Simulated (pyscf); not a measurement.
**Four-centre exchange: HO–Cd–OH + HF → HO–Cd–F + H₂O**

Gas phase, singlet surface, charge 0. Bonds broken: Cd1–O2, F6–H7. Bonds formed: Cd1–F6, O2–H7. Single points on ωB97X-D3(BJ)/def2-SVP structures (PySCF, gas phase).

Transition state (Å):

```xyz
7

Cd    -0.3964    -0.6512    -0.0895
O     -0.6028     1.3016     0.6570
O     -0.2868    -2.6144    -0.2088
H     -1.4610     1.6067     0.9721
H     -0.1725    -2.8907    -1.1262
F     -0.1714     1.0596    -1.5700
H     -0.4058     1.4826    -0.5635
```

One imaginary mode, 319i cm⁻¹; descent along it reached the two sides named, in the forms told below.

| bond | change | reactant side (Å) | saddle | product side |
|---|---|---|---|---|
| Cd1–O2 | breaks | 2.031 | 2.101 | 2.408 |
| F6–H7 | breaks | 0.996 | 1.117 | 1.782 |
| Cd1–F6 | forms | 2.466 | 2.274 | 1.993 |
| O2–H7 | forms | 1.473 | 1.249 | 0.984 |

Electronic energies relative to the separated reactants (kJ/mol):

```csv
level,barrier,reaction energy,reverse barrier
ωB97X-D3(BJ)/def2-TZVP,-59.3,-33.5,-25.8
PBE/def2-TZVP,-56.0,-30.9,-25.0
r²SCAN/def2-TZVP,-63.9,-33.3,-30.6
B3LYP-D3(BJ)/def2-TZVP,-53.8,-32.7,-21.1
PBE0-D3(BJ)/def2-TZVP,-58.4,-31.0,-27.4
M06-2X/def2-TZVP,-70.6,-31.7,-39.0
ωB97M-D3(BJ)/def2-TZVP,-56.9,-34.1,-22.8
HF/def2-TZVP,-34.3,-45.5,11.2
```

With ωB97M-D3(BJ)/def2-TZVP energies and thermal terms (ideal gas, 1 atm, RRHO with modes under 100 cm⁻¹ raised to 100, one conformer, R ln 2 for chiral ones without a mode under 150 cm⁻¹), in kJ/mol:

```json
[
 {"T (K)": "298", "ΔH‡": "-59.7", "ΔG‡": "-19.3", "ΔH": "-31.8", "ΔG": "-34.2"},
 {"T (K)": "600", "ΔH‡": "-61.9", "ΔG‡": "22.7", "ΔH": "-34.1", "ΔG": "-35.7"},
 {"T (K)": "900", "ΔH‡": "-61.5", "ΔG‡": "65.0", "ΔH": "-36.2", "ΔG": "-36.0"},
 {"T (K)": "1200", "ΔH‡": "-60.1", "ΔG‡": "107.0", "ΔH": "-38.0", "ΔG": "-35.6"}
]
```

On the reactant side the descent ends in a bound adduct, 65.5 kJ/mol under the separated species and 6.2 kJ/mol under the saddle at ωB97X-D3(BJ)/def2-TZVP. On the product side the descent ends in an adduct with a Cd–O contact, 61.2 kJ/mol under the separated species and 35.4 kJ/mol under the saddle at ωB97X-D3(BJ)/def2-TZVP. At ωB97X-D3(BJ)/def2-TZVP, PBE, r²SCAN, B3LYP-D3(BJ), PBE0-D3(BJ), ωB97M-D3(BJ)/def2-TZVP, HF the saddle lies under the separated reactants, which points to a path from their complex (located at ωB97X-D3(BJ) alone). At M06-2X it lies under them too. All levels are single points on the one ωB97X-D3(BJ)/def2-SVP saddle; their own saddles were not sought. At ωB97X-D3(BJ)/def2-TZVP, PBE, r²SCAN, B3LYP-D3(BJ), PBE0-D3(BJ), M06-2X, ωB97M-D3(BJ) the saddle lies under the separated products, which points to a path from their complex (located at ωB97X-D3(BJ) alone). What is counted as broken (Cd–O) persists as a longer contact in the product adduct; parting that adduct is a step of its own. One saddle was located; it need not be the lowest between these sides. Elements past Kr carry the def2 core potentials, without spin-orbit coupling.
